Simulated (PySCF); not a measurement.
PySCF was given this input for the neutral cyclopropenyl radical (C3H3), held at the geometry of its anion and not relaxed as a radical:
```python
from pyscf import gto, scf, dft

mol = gto.Mole()
mol.atom = '''
    C     0.12759886    0.00235050    0.97980862
    C     0.04914638   -0.65013550   -0.42875685
    C     0.03020025    0.65085982   -0.42941053
    H    -1.00514422   -0.01391574    1.43690629
    H    -0.09632726   -1.50864710   -1.08261999
    H    -0.14020148    1.50411391   -1.08413373
'''
mol.basis = '6-31g**'
mol.spin = 1
mol.verbose = 4
mol.build()

mf = dft.UKS(mol)
mf.xc = 'camb3lyp'
mf.kernel()
mf.analyze()
```

**Question.** What does this run give for the nuclear repulsion energy, total energy, dipole moment, number of basis functions?

**Answer.** 
The nuclear repulsion energy comes out as 56.2305 Eh. The total energy is -115.8489 Eh and the dipole moment is 1.87 D. The number of basis functions is 57.

These values belong to the state on which the SCF converged, which isn't shown to be the lowest.
